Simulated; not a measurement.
# Zinc-blende GaP: smallest direct gap on the k points sampled by level of theory

No measured gap is used here.

r²SCAN+rVV10 and r²SCANh are each at their own relaxed cell (20.08 and 20.17 Å³/atom), the other levels at the measured cell (20.24 Å³/atom).

Put these levels in order of the smallest direct gap on the k points sampled that they give for zinc-blende GaP, smallest first: Hartree–Fock, LDA+SOC, PBE0, r²SCAN+rVV10, r²SCANh.

LDA+SOC (1.58 eV), r²SCAN+rVV10 (2.41 eV), r²SCANh (2.93 eV), PBE0 (3.42 eV), Hartree–Fock (9.05 eV)

At these levels the smallest gap is indirect and lower: LDA+SOC 1.41, r²SCANh 2.32, PBE0 2.91, r²SCAN+rVV10 1.79, Hartree–Fock 7.58 eV. Computed values are for a static lattice. Spin–orbit coupling is included only where a level's name says +SOC; with heavier elements it mostly lowers gaps and can invert bands.  Values are at the measured cell; r²SCANh at the level's own equilibrium cell; r²SCAN+rVV10 at the level's own relaxed cell. Cutoffs and k meshes differ between the levels. The program's density-functional and Hartree–Fock values are scalar-relativistic unless marked +SOC, with PAW data made under PBE.
